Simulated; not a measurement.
Pulling on the C1–Si2 bond in CH6Si (SMILES C[SiH3]) (multiplicity 1 held, fragments rigid). Energies count from the point at 1.876 Å.
Geometry at that point (charge 0, multiplicity 1):
```json
[
 {"atom": "C", "x (Å)": "-1.2365", "y (Å)": "-0.1163", "z (Å)": "0.0188"},
 {"atom": "Si", "x (Å)": "0.6312", "y (Å)": "0.0594", "z (Å)": "-0.0096"},
 {"atom": "H", "x (Å)": "-1.6836", "y (Å)": "0.5956", "z (Å)": "0.7151"},
 {"atom": "H", "x (Å)": "-1.5280", "y (Å)": "-1.1213", "z (Å)": "0.3295"},
 {"atom": "H", "x (Å)": "-1.6596", "y (Å)": "0.0675", "z (Å)": "-0.9705"},
 {"atom": "H", "x (Å)": "1.0209", "y (Å)": "1.4268", "z (Å)": "-0.4324"},
 {"atom": "H", "x (Å)": "1.2327", "y (Å)": "-0.9104", "z (Å)": "-0.9573"},
 {"atom": "H", "x (Å)": "1.2000", "y (Å)": "-0.1916", "z (Å)": "1.3372"}
]
```

Unrestricted levels (U-) break spin symmetry where that is lower. Active spaces are followed from a long bond inwards. Levels need not reach the same state.

Frozen-core correlation.

Codes used: unnamed code (Gaussian basis) for Hartree–Fock, density functionals and correlated methods.

Energies in kcal/mol.

```csv
R (Å),U-CCSD(T)/cc-pV(D+d)Z,"CASSCF(2,2)/cc-pV(D+d)Z","FIC-NEVPT4(SD) on CASSCF(2,2)/cc-pV(D+d)Z","FIC-MRCISD on CASSCF(2,2)/cc-pV(D+d)Z","FIC-MRCISD+Q on CASSCF(2,2)/cc-pV(D+d)Z"
1.501,59.1,62.1,59.3,59.2,59.2
1.689,11.4,12.7,11.5,11.4,11.4
1.876,0.0,0.0,0.0,0.0,0.0
2.064,5.0,3.7,4.9,5.0,5.0
2.251,16.8,14.3,16.5,16.7,16.7
2.533,37.7,33.2,37.1,37.3,37.4
2.814,58.0,50.5,56.0,56.1,56.3
3.283,82.7,70.2,77.8,77.7,78.1
3.752,91.9,79.4,88.3,87.9,88.5
4.315,94.2,83.1,92.6,92.0,92.8
5.066,94.7,84.1,93.8,93.3,94.1
6.004,94.9,84.3,94.1,93.5,94.3
```

Doubts at one or more of the structures used: a spin-contaminated determinant (U-CCSD(T)/cc-pV(D+d)Z); T1 above 0.05 (U-CCSD(T)/cc-pV(D+d)Z); the program's own flag: other amplitudes (U-CCSD(T)/cc-pV(D+d)Z).

The program is a first-principles code.
